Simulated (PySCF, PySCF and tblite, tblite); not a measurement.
# C₆H₁₂: a scan of pseudorotation, part 2 of 4

PySCF and tblite. Atoms count from 0.

### 8 Shieldings, coordinate held at 288: CAM-B3LYP/pcSseg-1

What the job is given:

```
{"job": {"kind": "nmr", "xc": "CAM-B3LYP", "basis": "pcSseg-1", "every": 2, "pop": false}, "charge": 0, "multiplicity": 1}
C      1.660406     0.838110    -0.091469
C      0.880656    -0.464886     0.056378
C     -0.071430    -0.699320    -1.118479
C     -1.286341     0.171604    -0.796982
C     -1.389099     0.171246     0.737517
C     -0.071088    -0.427924     1.258024
H      0.985880     1.685161    -0.177978
H      2.299060     0.996805     0.775033
H      2.290494     0.806267    -0.978029
H      1.596379    -1.286556     0.151836
H      0.378770    -0.444359    -2.077171
H     -0.364355    -1.750442    -1.145406
H     -1.125697     1.184423    -1.167347
H     -2.192516    -0.209805    -1.266228
H     -1.534052     1.183856     1.113219
H     -2.237822    -0.424796     1.072376
H      0.342455     0.152246     2.081819
H     -0.241192    -1.443909     1.616960
```

The program printed:

```text
coarse grid: 13960 points
cycle   1  E = -235.6091641183  dE =  7.935e-01  |g| = 3.236e-01  |ddm| = 3.552e+00
cycle   2  E = -235.6188236870  dE = -9.660e-03  |g| = 2.824e-01  |ddm| = 4.901e-01
cycle   3  E = -235.6385766879  dE = -1.975e-02  |g| = 3.342e-02  |ddm| = 2.551e-01
cycle   4  E = -235.6388249293  dE = -2.482e-04  |g| = 1.168e-02  |ddm| = 3.758e-02
cycle   5  E = -235.6388538941  dE = -2.896e-05  |g| = 3.005e-03  |ddm| = 1.135e-02
cycle   6  E = -235.6388559918  dE = -2.098e-06  |g| = 2.843e-04  |ddm| = 2.477e-03
final grid: 131712 points
cycle   7  E = -235.6925587288  dE = -4.038e-05  |g| = 4.664e-03  |ddm| = 2.171e-02
cycle   8  E = -235.6925591138  dE = -3.850e-07  |g| = 4.611e-03  |ddm| = 7.814e-03
cycle   9  E = -235.6925643173  dE = -5.203e-06  |g| = 2.283e-04  |ddm| = 3.801e-03
cycle  10  E = -235.6925643280  dE = -1.073e-08  |g| = 1.242e-04  |ddm| = 3.861e-04
cycle  11  E = -235.6925643314  dE = -3.406e-09  |g| = 2.579e-05  |ddm| = 1.106e-04
cycle  12  E = -235.6925643316  dE = -1.653e-10  |g| = 3.196e-06  |ddm| = 3.009e-05
converged SCF energy = -235.6925643316

GIAO shielding tensors (ppm)
atom      isotropic    diamagn.    paramagn.     s11        s22        s33       span
  0 C      163.031     246.517     -83.486    136.183    166.525    186.385     50.203
  1 C      146.871     245.756     -98.884    124.994    155.454    160.166     35.173
  2 C      148.073     246.771     -98.699    122.857    151.884    169.478     46.621
  3 C      159.556     246.506     -86.950    128.932    170.049    179.687     50.755
  4 C      161.120     246.021     -84.901    128.927    174.346    180.088     51.161
  5 C      149.875     246.787     -96.913    122.657    152.492    174.475     51.817
  6 H       30.846      31.230      -0.383     26.263     30.697     35.578      9.315
  7 H       30.881      29.919       0.962     26.283     28.453     37.907     11.624
  8 H       30.919      29.924       0.995     26.174     28.325     38.258     12.084
  9 H       29.713      31.725      -2.013     25.501     27.288     36.349     10.848
 10 H       30.390      31.122      -0.731     26.301     28.025     36.844     10.543
 11 H       30.212      31.265      -1.053     25.376     27.951     37.310     11.934
 12 H       30.029      30.909      -0.880     26.184     27.465     36.439     10.255
 13 H       30.054      29.631       0.424     25.102     27.703     37.358     12.256
 14 H       29.982      30.185      -0.203     25.464     27.623     36.859     11.395
 15 H       30.074      29.743       0.331     24.610     28.121     37.492     12.882
 16 H       30.404      31.143      -0.740     26.151     28.581     36.480     10.329
 17 H       30.011      31.065      -1.053     24.690     28.183     37.161     12.470
```

Wall time 12 s (1 thread of AMD EPYC 9R45, shared host); peak memory 0.86 GiB.

This run: HOMO -10.09 eV, LUMO 2.12 eV; dipole 0.08 D.

### 9 Shieldings, coordinate held at 36: CAM-B3LYP/pcSseg-1

What the job is given:

```
{"job": {"kind": "nmr", "xc": "CAM-B3LYP", "basis": "pcSseg-1", "every": 2, "pop": false}, "charge": 0, "multiplicity": 1}
C      2.087249     0.346196    -0.069887
C      0.749001    -0.369304     0.055280
C     -0.137229    -0.219307    -1.198960
C     -1.561044     0.077964    -0.697846
C     -1.527594    -0.232891     0.798361
C     -0.113773     0.168417     1.201311
H      1.936593     1.409044    -0.248699
H      2.667510     0.230745     0.843444
H      2.663041    -0.063057    -0.897170
H      0.937727    -1.432977     0.233397
H      0.227034     0.593633    -1.826920
H     -0.112096    -1.130576    -1.795856
H     -1.798135     1.132284    -0.846471
H     -2.313977    -0.509972    -1.221662
H     -2.295511     0.304560     1.353456
H     -1.667934    -1.302713     0.961936
H     -0.034337     1.256190     1.244848
H      0.181792    -0.236665     2.168247
```

The program printed:

```text
coarse grid: 13960 points
cycle   1  E = -235.6107143735  dE =  7.931e-01  |g| = 3.218e-01  |ddm| = 3.566e+00
cycle   2  E = -235.6214719902  dE = -1.076e-02  |g| = 2.724e-01  |ddm| = 4.884e-01
cycle   3  E = -235.6399914416  dE = -1.852e-02  |g| = 3.199e-02  |ddm| = 2.464e-01
cycle   4  E = -235.6402131884  dE = -2.217e-04  |g| = 1.325e-02  |ddm| = 3.658e-02
cycle   5  E = -235.6402515925  dE = -3.840e-05  |g| = 2.696e-03  |ddm| = 1.200e-02
cycle   6  E = -235.6402533053  dE = -1.713e-06  |g| = 2.567e-04  |ddm| = 2.324e-03
final grid: 131712 points
cycle   7  E = -235.6937398716  dE = -3.811e-05  |g| = 4.290e-03  |ddm| = 1.712e-02
cycle   8  E = -235.6937404947  dE = -6.231e-07  |g| = 4.081e-03  |ddm| = 7.038e-03
cycle   9  E = -235.6937446036  dE = -4.109e-06  |g| = 2.250e-04  |ddm| = 3.372e-03
cycle  10  E = -235.6937446126  dE = -8.914e-09  |g| = 1.438e-04  |ddm| = 3.537e-04
cycle  11  E = -235.6937446173  dE = -4.701e-09  |g| = 1.738e-05  |ddm| = 1.158e-04
cycle  12  E = -235.6937446173  dE = -7.844e-11  |g| = 2.655e-06  |ddm| = 2.245e-05
converged SCF energy = -235.6937446173

GIAO shielding tensors (ppm)
atom      isotropic    diamagn.    paramagn.     s11        s22        s33       span
  0 C      161.244     244.225     -82.981    145.066    155.097    183.569     38.503
  1 C      146.678     246.562     -99.884    122.299    154.738    162.997     40.698
  2 C      150.363     247.162     -96.798    116.987    157.195    176.907     59.920
  3 C      156.306     246.863     -90.557    127.841    167.142    173.934     46.093
  4 C      153.234     247.295     -94.061    127.786    162.705    169.210     41.423
  5 C      144.337     247.170    -102.834    119.951    148.754    164.304     44.353
  6 H       31.133      30.289       0.844     27.496     29.534     36.369      8.873
  7 H       30.496      29.059       1.437     25.793     28.153     37.541     11.748
  8 H       30.432      29.059       1.373     25.869     27.998     37.430     11.561
  9 H       29.933      32.521      -2.587     26.674     27.619     35.507      8.833
 10 H       30.646      31.751      -1.105     25.776     30.130     36.033     10.257
 11 H       29.849      31.124      -1.274     25.065     28.286     36.197     11.132
 12 H       30.189      30.692      -0.503     25.333     28.326     36.907     11.574
 13 H       30.010      29.580       0.431     25.146     27.661     37.225     12.079
 14 H       30.060      29.684       0.376     25.440     27.289     37.451     12.012
 15 H       30.352      30.916      -0.564     26.001     28.028     37.026     11.025
 16 H       30.874      32.120      -1.246     26.572     30.053     35.997      9.425
 17 H       29.984      31.043      -1.059     25.693     28.027     36.232     10.539
```

Run time: 11 s. Hardware: 1 thread of AMD EPYC 9R45, shared host; peak memory 0.85 GiB.

In short: HOMO -10.11 eV, LUMO 2.23 eV; dipole 0.09 D.

### 10 Shieldings, coordinate held at 108: CAM-B3LYP/pcSseg-1

What the job is given:

```
{"job": {"kind": "nmr", "xc": "CAM-B3LYP", "basis": "pcSseg-1", "every": 2, "pop": false}, "charge": 0, "multiplicity": 1}
C      2.137461     0.211889    -0.072493
C      0.725099    -0.349888    -0.012861
C     -0.156457     0.079247    -1.185751
C     -1.569164    -0.255041    -0.710082
C     -1.551702    -0.002612     0.808512
C     -0.071928     0.144158     1.198816
H      2.112027     1.297581    -0.145270
H      2.695085    -0.059438     0.821281
H      2.667951    -0.177380    -0.938648
H      0.774036    -1.443792     0.009669
H     -0.054801     1.155249    -1.340028
H      0.102293    -0.427336    -2.114844
H     -2.325484     0.343181    -1.216574
H     -1.783987    -1.305478    -0.911972
H     -2.106089     0.900442     1.062807
H     -2.016296    -0.832576     1.340197
H      0.167965     1.193580     1.377432
H      0.171117    -0.413677     2.102224
```

The program printed:

```text
coarse grid: 13960 points
cycle   1  E = -235.6115853737  dE =  7.931e-01  |g| = 3.212e-01  |ddm| = 3.573e+00
cycle   2  E = -235.6224384657  dE = -1.085e-02  |g| = 2.707e-01  |ddm| = 4.903e-01
cycle   3  E = -235.6407711251  dE = -1.833e-02  |g| = 3.200e-02  |ddm| = 2.474e-01
cycle   4  E = -235.6409924765  dE = -2.214e-04  |g| = 1.344e-02  |ddm| = 3.732e-02
cycle   5  E = -235.6410320807  dE = -3.960e-05  |g| = 2.629e-03  |ddm| = 1.204e-02
cycle   6  E = -235.6410337121  dE = -1.631e-06  |g| = 2.430e-04  |ddm| = 2.280e-03
final grid: 131712 points
cycle   7  E = -235.6941023318  dE = -3.921e-05  |g| = 4.409e-03  |ddm| = 1.898e-02
cycle   8  E = -235.6941030363  dE = -7.045e-07  |g| = 4.165e-03  |ddm| = 7.378e-03
cycle   9  E = -235.6941073236  dE = -4.287e-06  |g| = 2.293e-04  |ddm| = 3.467e-03
cycle  10  E = -235.6941073325  dE = -8.979e-09  |g| = 1.503e-04  |ddm| = 3.666e-04
cycle  11  E = -235.6941073377  dE = -5.124e-09  |g| = 1.533e-05  |ddm| = 1.173e-04
cycle  12  E = -235.6941073377  dE = -6.247e-11  |g| = 2.259e-06  |ddm| = 2.150e-05
converged SCF energy = -235.6941073377

GIAO shielding tensors (ppm)
atom      isotropic    diamagn.    paramagn.     s11        s22        s33       span
  0 C      163.080     243.911     -80.831    144.762    158.584    185.892     41.130
  1 C      144.552     246.678    -102.126    122.745    150.881    160.029     37.284
  2 C      144.768     247.500    -102.733    119.564    146.337    168.402     48.838
  3 C      156.255     246.736     -90.482    127.342    167.843    173.579     46.238
  4 C      159.194     246.609     -87.414    127.479    173.999    176.105     48.626
  5 C      147.554     247.470     -99.916    117.424    151.130    174.109     56.685
  6 H       31.181      30.090       1.091     27.492     29.405     36.646      9.155
  7 H       30.462      29.008       1.454     25.776     28.129     37.482     11.706
  8 H       30.438      29.002       1.435     25.821     27.966     37.527     11.706
  9 H       30.153      32.728      -2.576     26.723     28.398     35.337      8.614
 10 H       30.869      32.186      -1.317     26.534     30.052     36.020      9.486
 11 H       30.053      31.182      -1.128     25.661     28.182     36.317     10.655
 12 H       29.998      29.643       0.354     25.270     27.604     37.119     11.849
 13 H       30.150      30.586      -0.436     25.158     28.215     37.075     11.917
 14 H       30.029      29.990       0.038     24.969     28.078     37.039     12.070
 15 H       30.021      29.963       0.057     24.852     28.098     37.112     12.260
 16 H       30.742      32.104      -1.361     25.809     30.406     36.012     10.203
 17 H       29.946      31.128      -1.182     25.399     28.331     36.107     10.708
```

Wall time 11 s (1 thread of AMD EPYC 9R45, shared host); peak memory 0.86 GiB.

In short: HOMO -10.17 eV, LUMO 2.22 eV; dipole 0.09 D.

### 11 Shieldings, coordinate held at 180: CAM-B3LYP/pcSseg-1

What the job is given:

```
{"job": {"kind": "nmr", "xc": "CAM-B3LYP", "basis": "pcSseg-1", "every": 2, "pop": false}, "charge": 0, "multiplicity": 1}
C      1.949115     0.583285     0.062435
C      0.803308    -0.422536     0.037626
C     -0.066959    -0.261122    -1.225369
C     -1.513895    -0.325849    -0.739337
C     -1.443765     0.339927     0.630311
C     -0.161646    -0.238400     1.227959
H      1.562115     1.600008     0.064833
H      2.561564     0.446091     0.951121
H      2.583832     0.458314    -0.812646
H      1.232072    -1.428243     0.066769
H      0.120856     0.714867    -1.676204
H      0.150629    -1.023050    -1.972730
H     -2.203926     0.173007    -1.419124
H     -1.829070    -1.364856    -0.627974
H     -1.350585     1.420598     0.510294
H     -2.319886     0.137411     1.245334
H      0.261835     0.410380     1.993498
H     -0.376357    -1.203807     1.688557
```

The program printed:

```text
coarse grid: 13960 points
cycle   1  E = -235.6097128244  dE =  7.939e-01  |g| = 3.232e-01  |ddm| = 3.554e+00
cycle   2  E = -235.6201195553  dE = -1.041e-02  |g| = 2.769e-01  |ddm| = 4.851e-01
cycle   3  E = -235.6392010463  dE = -1.908e-02  |g| = 3.227e-02  |ddm| = 2.494e-01
cycle   4  E = -235.6394290034  dE = -2.280e-04  |g| = 1.273e-02  |ddm| = 3.656e-02
cycle   5  E = -235.6394641323  dE = -3.513e-05  |g| = 2.839e-03  |ddm| = 1.187e-02
cycle   6  E = -235.6394660239  dE = -1.892e-06  |g| = 2.801e-04  |ddm| = 2.406e-03
final grid: 131712 points
cycle   7  E = -235.6931687940  dE = -3.621e-05  |g| = 4.533e-03  |ddm| = 1.637e-02
cycle   8  E = -235.6931693069  dE = -5.128e-07  |g| = 4.414e-03  |ddm| = 7.547e-03
cycle   9  E = -235.6931740954  dE = -4.789e-06  |g| = 2.250e-04  |ddm| = 3.612e-03
cycle  10  E = -235.6931741045  dE = -9.076e-09  |g| = 1.334e-04  |ddm| = 3.449e-04
cycle  11  E = -235.6931741085  dE = -3.988e-09  |g| = 2.249e-05  |ddm| = 1.091e-04
cycle  12  E = -235.6931741086  dE = -1.257e-10  |g| = 2.567e-06  |ddm| = 2.502e-05
converged SCF energy = -235.6931741086

GIAO shielding tensors (ppm)
atom      isotropic    diamagn.    paramagn.     s11        s22        s33       span
  0 C      158.851     245.210     -86.358    141.460    153.182    181.911     40.451
  1 C      150.741     246.252     -95.511    124.384    163.291    164.549     40.165
  2 C      146.193     246.923    -100.730    119.394    149.906    169.279     49.885
  3 C      152.412     247.364     -94.952    126.409    161.789    169.039     42.630
  4 C      155.533     246.802     -91.269    131.649    162.778    172.171     40.522
  5 C      147.724     247.007     -99.283    118.215    156.286    168.671     50.456
  6 H       31.039      30.725       0.314     27.260     29.975     35.881      8.620
  7 H       30.602      29.418       1.184     25.987     27.985     37.835     11.848
  8 H       30.682      29.353       1.329     26.024     28.428     37.593     11.569
  9 H       29.746      32.089      -2.343     26.300     27.069     35.869      9.569
 10 H       30.844      31.858      -1.014     25.971     30.417     36.144     10.173
 11 H       29.735      30.697      -0.962     25.408     27.846     35.951     10.543
 12 H       30.006      29.704       0.302     25.425     27.214     37.381     11.956
 13 H       30.415      30.819      -0.404     25.888     28.048     37.310     11.422
 14 H       30.372      31.139      -0.767     26.357     28.178     36.582     10.225
 15 H       30.132      29.647       0.485     25.423     27.343     37.629     12.206
 16 H       30.504      31.424      -0.921     26.081     29.243     36.187     10.107
 17 H       29.999      31.307      -1.308     25.112     28.164     36.722     11.610
```

Wall time 11 s (1 thread of AMD EPYC 9R45, shared host); peak memory 0.86 GiB.

This run: HOMO -10.14 eV, LUMO 2.24 eV; dipole 0.09 D.

### 12 Shieldings, coordinate held at 252: CAM-B3LYP/pcSseg-1

What the job is given:

```
{"job": {"kind": "nmr", "xc": "CAM-B3LYP", "basis": "pcSseg-1", "every": 2, "pop": false}, "charge": 0, "multiplicity": 1}
C      1.660257     0.843176    -0.015710
C      0.881742    -0.466873     0.057228
C     -0.039335    -0.649020    -1.155034
C     -1.368634     0.030806    -0.783579
C     -1.304577     0.307765     0.727776
C     -0.099660    -0.487282     1.231078
H      0.986008     1.688730    -0.118029
H      2.256339     0.983722     0.883629
H      2.332627     0.836579    -0.871217
H      1.597882    -1.290399     0.131686
H      0.397077    -0.225344    -2.058517
H     -0.201876    -1.713224    -1.330495
H     -1.501772     0.958763    -1.339073
H     -2.209640    -0.617635    -1.027272
H     -1.152189     1.371229     0.912953
H     -2.222488     0.014019     1.235653
H      0.326517    -0.062500     2.139237
H     -0.394017    -1.517384     1.439632
```

The program printed:

```text
coarse grid: 13960 points
cycle   1  E = -235.6092987579  dE =  7.948e-01  |g| = 3.235e-01  |ddm| = 3.553e+00
cycle   2  E = -235.6189518212  dE = -9.653e-03  |g| = 2.822e-01  |ddm| = 4.899e-01
cycle   3  E = -235.6386830063  dE = -1.973e-02  |g| = 3.342e-02  |ddm| = 2.550e-01
cycle   4  E = -235.6389312615  dE = -2.483e-04  |g| = 1.168e-02  |ddm| = 3.761e-02
cycle   5  E = -235.6389602072  dE = -2.895e-05  |g| = 3.003e-03  |ddm| = 1.135e-02
cycle   6  E = -235.6389623024  dE = -2.095e-06  |g| = 2.848e-04  |ddm| = 2.477e-03
final grid: 131712 points
cycle   7  E = -235.6925654431  dE = -4.096e-05  |g| = 4.519e-03  |ddm| = 2.210e-02
cycle   8  E = -235.6925658375  dE = -3.944e-07  |g| = 4.454e-03  |ddm| = 7.647e-03
cycle   9  E = -235.6925706905  dE = -4.853e-06  |g| = 2.259e-04  |ddm| = 3.668e-03
cycle  10  E = -235.6925707012  dE = -1.078e-08  |g| = 1.241e-04  |ddm| = 4.121e-04
cycle  11  E = -235.6925707047  dE = -3.426e-09  |g| = 2.492e-05  |ddm| = 1.071e-04
cycle  12  E = -235.6925707048  dE = -1.575e-10  |g| = 3.411e-06  |ddm| = 2.844e-05
converged SCF energy = -235.6925707048

GIAO shielding tensors (ppm)
atom      isotropic    diamagn.    paramagn.     s11        s22        s33       span
  0 C      163.007     246.511     -83.504    136.137    166.476    186.409     50.272
  1 C      146.887     245.761     -98.874    124.959    155.483    160.221     35.262
  2 C      149.959     246.772     -96.813    122.832    152.591    174.453     51.621
  3 C      161.181     246.000     -84.819    128.931    174.401    180.212     51.281
  4 C      159.579     246.492     -86.913    128.970    170.100    179.666     50.696
  5 C      147.985     246.793     -98.808    122.674    151.817    169.464     46.790
  6 H       30.851      31.228      -0.377     26.278     30.683     35.591      9.313
  7 H       30.935      29.938       0.997     26.175     28.364     38.265     12.090
  8 H       30.866      29.908       0.958     26.286     28.414     37.898     11.612
  9 H       29.712      31.723      -2.011     25.503     27.285     36.349     10.846
 10 H       30.407      31.146      -0.739     26.154     28.586     36.481     10.327
 11 H       30.017      31.065      -1.048     24.696     28.181     37.174     12.478
 12 H       29.982      30.187      -0.205     25.463     27.620     36.863     11.400
 13 H       30.079      29.747       0.333     24.610     28.128     37.499     12.889
 14 H       30.036      30.904      -0.868     26.191     27.471     36.446     10.255
 15 H       30.055      29.621       0.434     25.102     27.703     37.361     12.259
 16 H       30.389      31.118      -0.730     26.304     28.021     36.841     10.537
 17 H       30.212      31.268      -1.056     25.377     27.955     37.303     11.927
```

It took 12 s on 1 thread of AMD EPYC 9R45, shared host; peak memory 0.85 GiB.

This run: HOMO -10.09 eV, LUMO 2.12 eV; dipole 0.08 D.

### 13 Shieldings, coordinate held at 324.1: CAM-B3LYP/pcSseg-1

What the job is given:

```
{"job": {"kind": "nmr", "xc": "CAM-B3LYP", "basis": "pcSseg-1", "every": 2, "pop": false}, "charge": 0, "multiplicity": 1}
C      1.775540     0.740142    -0.135261
C      0.848669    -0.455887     0.064117
C     -0.109965    -0.629231    -1.120102
C     -1.299529     0.255313    -0.763471
C     -1.492292    -0.011427     0.728865
C     -0.078472    -0.261912     1.282001
H      1.202438     1.656950    -0.248449
H      2.439933     0.853435     0.718980
H      2.386840     0.602558    -1.024861
H      1.468760    -1.348493     0.187692
H      0.351871    -0.356992    -2.068283
H     -0.436408    -1.668739    -1.182438
H     -1.051919     1.303764    -0.934555
H     -2.187897     0.015935    -1.346707
H     -1.990501     0.814636     1.234760
H     -2.107577    -0.903016     0.859988
H      0.259478     0.584495     1.879689
H     -0.069346    -1.140720     1.926028
```

The program printed:

```text
coarse grid: 13960 points
cycle   1  E = -235.6090915217  dE =  7.955e-01  |g| = 3.236e-01  |ddm| = 3.553e+00
cycle   2  E = -235.6190347640  dE = -9.943e-03  |g| = 2.805e-01  |ddm| = 4.876e-01
cycle   3  E = -235.6385511519  dE = -1.952e-02  |g| = 3.294e-02  |ddm| = 2.531e-01
cycle   4  E = -235.6387911349  dE = -2.400e-04  |g| = 1.208e-02  |ddm| = 3.716e-02
cycle   5  E = -235.6388223269  dE = -3.119e-05  |g| = 2.959e-03  |ddm| = 1.154e-02
cycle   6  E = -235.6388243700  dE = -2.043e-06  |g| = 2.885e-04  |ddm| = 2.465e-03
final grid: 131712 points
cycle   7  E = -235.6925632584  dE = -3.846e-05  |g| = 4.539e-03  |ddm| = 1.908e-02
cycle   8  E = -235.6925636435  dE = -3.851e-07  |g| = 4.458e-03  |ddm| = 7.495e-03
cycle   9  E = -235.6925685151  dE = -4.872e-06  |g| = 2.212e-04  |ddm| = 3.676e-03
cycle  10  E = -235.6925685244  dE = -9.313e-09  |g| = 1.259e-04  |ddm| = 3.526e-04
cycle  11  E = -235.6925685279  dE = -3.535e-09  |g| = 2.319e-05  |ddm| = 1.067e-04
cycle  12  E = -235.6925685280  dE = -1.303e-10  |g| = 3.054e-06  |ddm| = 2.576e-05
converged SCF energy = -235.6925685280

GIAO shielding tensors (ppm)
atom      isotropic    diamagn.    paramagn.     s11        s22        s33       span
  0 C      159.551     246.144     -86.593    132.539    160.682    185.434     52.895
  1 C      149.405     245.912     -96.506    124.959    160.753    162.504     37.545
  2 C      146.794     246.968    -100.174    121.830    155.213    163.339     41.510
  3 C      157.152     246.693     -89.541    131.520    166.881    173.055     41.535
  4 C      156.463     246.411     -89.947    127.527    167.838    174.025     46.497
  5 C      150.863     246.838     -95.974    123.206    153.169    176.216     53.010
  6 H       30.867      31.032      -0.164     26.576     30.507     35.519      8.942
  7 H       30.802      29.719       1.084     26.310     28.440     37.656     11.346
  8 H       30.885      29.819       1.066     26.082     28.253     38.321     12.239
  9 H       29.678      31.840      -2.162     25.843     27.069     36.122     10.279
 10 H       30.416      31.304      -0.889     26.191     28.323     36.734     10.543
 11 H       30.238      31.420      -1.182     25.594     27.938     37.180     11.586
 12 H       30.242      31.174      -0.932     26.307     28.120     36.299      9.992
 13 H       30.178      29.722       0.456     25.461     27.382     37.690     12.229
 14 H       29.938      29.669       0.269     25.334     27.449     37.032     11.698
 15 H       30.269      30.247       0.022     24.844     28.323     37.639     12.795
 16 H       30.628      31.418      -0.791     25.746     29.823     36.314     10.569
 17 H       29.803      30.742      -0.939     24.765     28.073     36.571     11.805
```

Run time: 12 s. Hardware: 1 thread of AMD EPYC 9R45, shared host; peak memory 0.86 GiB.

Key values: HOMO -10.18 eV, LUMO 2.19 eV; dipole 0.08 D.

(Continued in part 3 of 4.)
